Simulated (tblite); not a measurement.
Record of a relaxation.

Species: C4H8NO (doublet state).
Numbering: `[CH3:1][C:2]([CH3:3])[NH:4][CH:5]=[O:6]` (hydrogens: H7, H8, H9 on C1; H10, H11, H12 on C3; H13 on N4; H14 on C5)
Bond orders are those of one Lewis drawing.

Computed with GFN2-xTB (tblite), gas phase: L-BFGS steps from a force-field or distance-geometry start until the largest atomic force falls under 0.01 eV/Å. 8 of its 21 geometries are shown.

Step 0: E = -532.6300 eV, largest atomic force 0.721 eV/Å
```
atom  x, y, z in Å  |  force x, y, z in eV/Å
C1     -0.718    1.185    0.459   -0.488   0.037   0.000
C2     -0.284   -0.157   -0.008    0.282  -0.283  -0.040
C3     -1.279   -1.259   -0.125   -0.279   0.095  -0.150
N4      1.036   -0.424   -0.314   -0.190   0.633   0.287
C5      2.095    0.449   -0.236    0.118   0.070  -0.141
O6      2.079    1.626    0.086   -0.206  -0.483  -0.055
H7     -1.804    1.201    0.648    0.397  -0.188  -0.097
H8     -0.518    1.950   -0.300    0.191  -0.056   0.230
H9     -0.222    1.466    1.392    0.101   0.072  -0.239
H10    -1.770   -1.448    0.842    0.068   0.071  -0.253
H11    -2.065   -0.975   -0.850    0.198  -0.133   0.330
H12    -0.841   -2.195   -0.469    0.083   0.083   0.034
H13     1.254   -1.372   -0.599   -0.102   0.120   0.030
H14     3.037   -0.048   -0.550   -0.173  -0.038   0.065
```

Step 3: E = -532.6610 eV, largest atomic force 0.202 eV/Å
```
atom  x, y, z in Å  |  force x, y, z in eV/Å
C1     -0.728    1.181    0.456    0.116  -0.028  -0.008
C2     -0.283   -0.161   -0.004   -0.003   0.042   0.024
C3     -1.281   -1.258   -0.130    0.147   0.024   0.045
N4      1.032   -0.409   -0.303   -0.087   0.054   0.057
C5      2.098    0.446   -0.245   -0.127  -0.056  -0.003
O6      2.068    1.613    0.087   -0.007   0.195   0.054
H7     -1.794    1.188    0.644   -0.137  -0.109  -0.005
H8     -0.506    1.948   -0.286    0.099   0.027   0.005
H9     -0.216    1.470    1.376    0.074   0.033  -0.043
H10    -1.768   -1.443    0.830   -0.032  -0.001   0.027
H11    -2.061   -0.980   -0.837   -0.111   0.020  -0.069
H12    -0.836   -2.189   -0.467    0.097  -0.036  -0.031
H13     1.244   -1.354   -0.594   -0.057  -0.051  -0.020
H14     3.030   -0.054   -0.548    0.030  -0.114  -0.034
```

Step 6: E = -532.6661 eV, largest atomic force 0.099 eV/Å
```
atom  x, y, z in Å  |  force x, y, z in eV/Å
C1     -0.726    1.180    0.456   -0.021   0.051   0.018
C2     -0.284   -0.159   -0.001   -0.014  -0.006  -0.005
C3     -1.276   -1.257   -0.131   -0.063  -0.028  -0.013
N4      1.028   -0.406   -0.298    0.018  -0.006  -0.002
C5      2.092    0.449   -0.246    0.023   0.000   0.023
O6      2.065    1.618    0.089    0.023  -0.002  -0.018
H7     -1.798    1.176    0.641    0.033  -0.012  -0.013
H8     -0.495    1.949   -0.283    0.014   0.002  -0.019
H9     -0.208    1.474    1.369    0.023   0.011   0.026
H10    -1.769   -1.442    0.828    0.014  -0.021  -0.001
H11    -2.065   -0.981   -0.837    0.036  -0.024   0.002
H12    -0.826   -2.189   -0.468    0.043   0.040  -0.001
H13     1.236   -1.351   -0.593   -0.034  -0.028  -0.012
H14     3.026   -0.063   -0.549   -0.095   0.024   0.015
```

Step 9: E = -532.6673 eV, largest atomic force 0.045 eV/Å
```
atom  x, y, z in Å  |  force x, y, z in eV/Å
C1     -0.726    1.183    0.457    0.031  -0.017  -0.006
C2     -0.286   -0.158   -0.001   -0.009   0.009   0.004
C3     -1.277   -1.258   -0.131    0.028   0.017   0.011
N4      1.026   -0.406   -0.297   -0.030   0.000   0.007
C5      2.090    0.450   -0.243   -0.031  -0.018   0.001
O6      2.067    1.620    0.088   -0.002  -0.009  -0.004
H7     -1.797    1.173    0.640    0.019   0.040   0.006
H8     -0.490    1.949   -0.284   -0.013  -0.004   0.001
H9     -0.204    1.477    1.370   -0.016   0.002   0.001
H10    -1.768   -1.445    0.828    0.004  -0.030  -0.004
H11    -2.064   -0.983   -0.838    0.002  -0.021  -0.018
H12    -0.819   -2.185   -0.469    0.015   0.019   0.001
H13     1.230   -1.352   -0.594   -0.011   0.020   0.003
H14     3.017   -0.065   -0.549    0.014  -0.008  -0.003
```

Step 11: E = -532.6677 eV, largest atomic force 0.050 eV/Å
```
atom  x, y, z in Å  |  force x, y, z in eV/Å
C1     -0.723    1.184    0.457   -0.004   0.006   0.001
C2     -0.287   -0.157    0.000   -0.003   0.011   0.013
C3     -1.277   -1.258   -0.130    0.019   0.003   0.000
N4      1.024   -0.406   -0.296   -0.012   0.002   0.004
C5      2.088    0.449   -0.242   -0.006   0.007  -0.013
O6      2.068    1.620    0.087   -0.021  -0.002   0.008
H7     -1.794    1.175    0.640   -0.013   0.040   0.015
H8     -0.490    1.949   -0.284    0.003   0.004   0.000
H9     -0.203    1.478    1.371   -0.002   0.002  -0.002
H10    -1.767   -1.449    0.828   -0.005  -0.020   0.000
H11    -2.063   -0.987   -0.840   -0.011  -0.011  -0.011
H12    -0.814   -2.182   -0.469    0.021  -0.013  -0.005
H13     1.226   -1.351   -0.594   -0.002   0.003   0.000
H14     3.014   -0.065   -0.548    0.037  -0.032  -0.009
```

Step 14: E = -532.6684 eV, largest atomic force 0.050 eV/Å
```
atom  x, y, z in Å  |  force x, y, z in eV/Å
C1     -0.722    1.187    0.458   -0.039   0.029   0.010
C2     -0.290   -0.155    0.003    0.001  -0.009   0.005
C3     -1.275   -1.258   -0.130   -0.025  -0.033  -0.015
N4      1.020   -0.405   -0.294    0.029   0.003  -0.010
C5      2.085    0.447   -0.242    0.036  -0.004  -0.011
O6      2.065    1.618    0.087    0.003  -0.009  -0.001
H7     -1.793    1.184    0.642   -0.029   0.020   0.011
H8     -0.488    1.950   -0.285    0.017   0.013   0.001
H9     -0.203    1.480    1.372    0.015   0.011   0.000
H10    -1.767   -1.457    0.826    0.001  -0.001  -0.015
H11    -2.062   -0.993   -0.843    0.010  -0.006   0.018
H12    -0.805   -2.178   -0.470    0.009  -0.010  -0.002
H13     1.221   -1.350   -0.595   -0.002  -0.014  -0.001
H14     3.013   -0.070   -0.549   -0.026   0.009   0.009
```

Step 17: E = -532.6687 eV, largest atomic force 0.024 eV/Å
```
atom  x, y, z in Å  |  force x, y, z in eV/Å
C1     -0.724    1.190    0.459    0.001  -0.009  -0.001
C2     -0.292   -0.154    0.005   -0.003  -0.001   0.000
C3     -1.274   -1.260   -0.131    0.011   0.000   0.001
N4      1.019   -0.405   -0.294   -0.010   0.000  -0.005
C5      2.085    0.446   -0.244   -0.011  -0.004   0.008
O6      2.064    1.617    0.086    0.023   0.002  -0.005
H7     -1.795    1.192    0.644   -0.003   0.006   0.001
H8     -0.486    1.952   -0.285    0.001   0.000   0.012
H9     -0.201    1.482    1.372   -0.002   0.008  -0.010
H10    -1.766   -1.463    0.824   -0.001  -0.002  -0.006
H11    -2.061   -0.998   -0.844    0.003  -0.001   0.003
H12    -0.798   -2.178   -0.471   -0.005  -0.008  -0.002
H13     1.217   -1.350   -0.595   -0.001   0.000   0.003
H14     3.011   -0.073   -0.549   -0.003   0.009   0.000
```

Step 20: E = -532.6688 eV, largest atomic force 0.008 eV/Å
```
atom  x, y, z in Å  |  force x, y, z in eV/Å
C1     -0.725    1.190    0.460    0.002   0.000   0.000
C2     -0.293   -0.154    0.005   -0.002   0.000   0.000
C3     -1.274   -1.261   -0.131   -0.002  -0.002   0.001
N4      1.018   -0.405   -0.294   -0.002   0.005   0.000
C5      2.085    0.446   -0.243    0.002   0.004  -0.001
O6      2.067    1.617    0.086    0.004   0.004   0.002
H7     -1.795    1.194    0.645    0.003  -0.001  -0.001
H8     -0.485    1.952   -0.284   -0.002   0.000   0.000
H9     -0.201    1.484    1.371   -0.002   0.001   0.001
H10    -1.767   -1.464    0.823   -0.001  -0.004   0.003
H11    -2.060   -0.999   -0.844   -0.001   0.000  -0.004
H12    -0.797   -2.179   -0.471   -0.003  -0.004  -0.001
H13     1.217   -1.351   -0.595   -0.001   0.004   0.003
H14     3.010   -0.072   -0.549    0.003  -0.007  -0.003
```

**Question.** Summarise the path.

**Answer.** The energy falls by 0.0388 eV from step 0 to step 20; nine tenths of that is first reached at step 5. It falls at every step. The largest force goes from 0.721 to 0.008 eV/Å. Among the bonds C1–H7 changes most, from 1.102 to 1.087 Å; the atoms move by 0.028 Å rms after alignment.

**Question.** Follow the three bonds and two angles with the largest change from start to end.

**Answer.** 
```
step  E above end (eV)  largest force (eV/Å)  C1–H7 (Å)  C3–H11 (Å)  C2–N4 (Å)  H8–C1–H9 (°)  H7–C1–H8 (°)
   0            0.0388                 0.721      1.102       1.107      1.381         109.2         106.8
   1            0.0221                 0.417      1.090       1.097      1.371         108.6         107.4
   2            0.0140                 0.261      1.084       1.091      1.372         107.9         107.9
   3            0.0078                 0.202      1.083       1.089      1.371         107.0         108.3
   4            0.0052                 0.144      1.086       1.092      1.369         106.5         108.5
   5            0.0038                 0.085      1.087       1.094      1.368         106.2         108.7
   6            0.0027                 0.099      1.088       1.095      1.368         106.0         109.1
   7            0.0021                 0.073      1.088       1.094      1.368         106.0         109.4
   8            0.0018                 0.046      1.087       1.094      1.368         106.0         109.5
   9            0.0015                 0.045      1.087       1.093      1.368         106.0         109.5
  10            0.0013                 0.047      1.087       1.093      1.368         106.1         109.4
  11            0.0011                 0.050      1.086       1.093      1.367         106.1         109.3
  12            0.0009                 0.044      1.086       1.093      1.367         106.2         109.3
  13            0.0007                 0.048      1.086       1.094      1.367         106.3         109.2
  14            0.0005                 0.050      1.086       1.094      1.367         106.3         109.2
  15            0.0003                 0.039      1.086       1.094      1.367         106.3         109.2
  16            0.0001                 0.027      1.087       1.094      1.368         106.3         109.2
  17            0.0001                 0.024      1.087       1.093      1.368         106.2         109.3
  18            0.0000                 0.016      1.087       1.093      1.368         106.2         109.3
  19            0.0000                 0.012      1.087       1.093      1.368         106.1         109.3
  20            0.0000                 0.008      1.087       1.093      1.368         106.1         109.3
```

The cost below is that of the whole relaxation. The run took under 0.1 s of wall time on one thread of an Arm Neoverse V2, shared host.
